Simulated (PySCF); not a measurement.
**RPA/STO-6G run of [NO2]+ (SMILES O=[N+]=O)**

What is the energy change on altering one bond length of [NO2]+ at RPA/STO-6G? Input form: a Python script.

The calculation is run with PySCF 2.14.0.

### 1 The structure to begin with

The species is [NO2]+ (3 atoms), typed as a singlet with charge +1. SMILES: `O=[N+]=O`. Geometry: relaxed at PBE0-D4/def2-TZVP.

Bond lengths: O1–N2 1.110 Å, N2–O3 1.110 Å. Angles: O1–N2–O3 180.0°.

### 2 The energy at RPA/STO-6G

File calc.py:

```python
from pyscf import gto
from pyscf.gw.rpa import RPA

mol = gto.Mole()
mol.atom = '''
O   -0.572980   0.927020  -0.209580
N   -0.000010  -0.000010   0.000000
O    0.572990  -0.927010   0.209580
'''
mol.basis = 'sto-6g'
mol.verbose = 3
mol.max_memory = 1860
mol.charge = 1
mol.build()

calc0 = mol.RHF()
calc0.conv_tol = 1e-10
calc0.kernel()
if not calc0.converged:
    calc0 = calc0.newton().run(calc0.mo_coeff, calc0.mo_occ)

rpa = RPA(calc0, frozen=3)
rpa.kernel()
e_exx = calc0.e_tot
energy = e_exx + rpa.e_corr
print('E = %.10f Eh' % energy)
```

Started as:

```
$ OMP_NUM_THREADS=1 python calc.py
```

Standard output:

```text
converged SCF energy = -202.85105631479

WARN: Even tempered Gaussians are generated as DF auxbasis for  N O

E(RPA) = -203.082908894521  E_corr = -0.235875452768224  E_hf = -202.847033441753
E = -203.0869317676 Eh
```

Wall time 0.44 s (1 thread of AMD EPYC 9R45 (Zen 5), shared host); peak memory 0.12 GiB.

### 3 The distorted shape, same level

File input.py:

```python
from pyscf import gto, scf
from pyscf.gw.rpa import RPA

molecule = gto.Mole()
molecule.atom = '''
O     -1.624189     2.627787    -0.594086
N     -0.000019    -0.000019     0.000000
O      1.082794    -1.751795     0.396049
'''
molecule.unit = 'bohr'
molecule.charge = 1
molecule.max_memory = 1860
molecule.basis = 'sto-6g'
molecule.verbose = 4
molecule.spin = 0
molecule.build()

myscf = scf.RHF(molecule)
myscf.conv_tol = 1e-10
myscf.kernel()
if not myscf.converged:
    myscf = myscf.newton().run(myscf.mo_coeff, myscf.mo_occ)

rpa = RPA(myscf, frozen=3)
rpa.kernel()
e_exx = myscf.e_tot
e_tot = e_exx + rpa.e_corr
print('E = %.10f Eh' % e_tot)
```

Started as:

```
$ OMP_NUM_THREADS=1 python input.py
```

Standard output:

```text
PySCF version 2.14.0

[INPUT] num. atoms = 3
[INPUT] num. electrons = 22
[INPUT] charge = 1
[INPUT] spin (= nelec alpha-beta = 2S) = 0
[INPUT] symmetry False subgroup None
[INPUT] Mole.unit = bohr
[INPUT] Symbol           X                Y                Z      unit          X                Y                Z       unit  Magmom
[INPUT]  1 O     -0.859483805027   1.390564995552  -0.314376772527 AA   -1.624189000000   2.627787000000  -0.594086000000 Bohr   0.0
[INPUT]  2 N     -0.000010054367  -0.000010054367   0.000000000000 AA   -0.000019000000  -0.000019000000   0.000000000000 Bohr   0.0
[INPUT]  3 O      0.572989908921  -0.927009992204   0.209580105208 AA    1.082794000000  -1.751795000000   0.396049000000 Bohr   0.0

nuclear repulsion = 56.7109967600591
number of shells = 9
number of NR pGTOs = 90
number of NR cGTOs = 15
basis = sto-6g
ecp = {}

[... 41 lines left out ...]
converged SCF energy = -202.808167550853
[... 7 lines left out ...]
WARN: Even tempered Gaussians are generated as DF auxbasis for  O N
[... 11 lines left out ...]
E = -203.0141491860 Eh
```

It took 0.44 s on 1 thread of AMD EPYC 9R45 (Zen 5), shared host; peak memory 0.12 GiB.

### 4 Results

Level: RPA/STO-6G, 3 core orbitals frozen.

| quantity | value |
| --- | --- |
| first shape: total energy | -203.08693 Eh |
| first shape: HOMO energy (Hartree–Fock orbitals) | -24.04 eV |
| first shape: LUMO energy (Hartree–Fock orbitals) | -6.34 eV |
| first shape: HOMO–LUMO gap (Hartree–Fock orbitals) | 17.70 eV |
| first shape: RPA correlation energy (valence) | -235.9 mEh |
| distorted shape: total energy | -203.01415 Eh |
| distorted shape: HOMO energy (Hartree–Fock orbitals) | -19.86 eV |
| distorted shape: LUMO energy (Hartree–Fock orbitals) | -7.89 eV |
| distorted shape: HOMO–LUMO gap (Hartree–Fock orbitals) | 11.97 eV |
| distorted shape: RPA correlation energy (valence) | -206.0 mEh |
| energy change with the O1–N2 bond stretched from 1.110 to 1.665 Å | 1.981 eV |

**Reading.** With the O1–N2 bond stretched from 1.110 to 1.665 Å the energy rises by 1.98 eV (46 kcal/mol). The first shape isn't relaxed at this level, so the change isn't measured from a minimum. A restricted reference can't describe the breaking bond well at this length. Mulliken charges (first shape) of the mean-field density run from +0.21 on O1 to +0.58 on N2; they depend strongly on the basis.
